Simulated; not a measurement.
A made-up structure of C3H6N (charge +1), singlet:

```json
{"atom": "C1", "x (Å)": "0.5110", "y (Å)": "-0.3994", "z (Å)": "-0.3222"}
{"atom": "C2", "x (Å)": "-0.3588", "y (Å)": "0.4390", "z (Å)": "-0.6367"}
{"atom": "N3", "x (Å)": "-1.2551", "y (Å)": "1.3003", "z (Å)": "-0.9459"}
{"atom": "C4", "x (Å)": "0.7726", "y (Å)": "-0.8854", "z (Å)": "1.0447"}
{"atom": "H5", "x (Å)": "-1.0319", "y (Å)": "2.2956", "z (Å)": "-0.9535"}
{"atom": "H6", "x (Å)": "-2.1974", "y (Å)": "0.9971", "z (Å)": "-1.1921"}
{"atom": "H7", "x (Å)": "1.1167", "y (Å)": "-0.8011", "z (Å)": "-1.0938"}
{"atom": "H8", "x (Å)": "0.6227", "y (Å)": "-1.9647", "z (Å)": "1.0583"}
{"atom": "H9", "x (Å)": "0.0854", "y (Å)": "-0.3946", "z (Å)": "1.7289"}
{"atom": "H10", "x (Å)": "1.8047", "y (Å)": "-0.6473", "z (Å)": "1.3005"}
```

It is relaxed with PBE-D4/def2-SVP and then PBE0-D4/def2-TZVP. Atoms count as bonded within 1.22 times the sum of their covalent radii (H–H: 0.88 Å). The end point is not checked to be a true minimum.

Task: Does its bonding change? (Judge from chemistry; the calculation decides.)

Result: By the calculation: No: no bond forms or breaks.

Where it ends: The first stage lowers the energy by 0.24 eV in 7 steps. It ends as C₃H₆N ([CH3][CH][C][NH2]), total charge +1:
C1  (0.504, -0.395, -0.312)
C2  (-0.389, 0.467, -0.641)
N3  (-1.258, 1.308, -0.971)
C4  (0.777, -0.894, 1.071)
H5  (-1.054, 2.306, -0.996)
H6  (-2.202, 1.026, -1.231)
H7  (1.100, -0.777, -1.144)
H8  (0.651, -1.979, 1.080)
H9  (0.123, -0.443, 1.813)
H10  (1.819, -0.678, 1.320)
(Å)

Labels in which every atom is bracketed show which atoms are joined, not bond orders.

For scale, one of the runs: PBE0-D4/def2-TZVP relaxation, 160 basis functions, launched by `dft run in.yaml --threads 2 --pin off --events-out ev --progress --plain --max-ram 4352MiB`. The run took about 21 s on 2 CPU threads of an Arm Neoverse V1 (shared host).
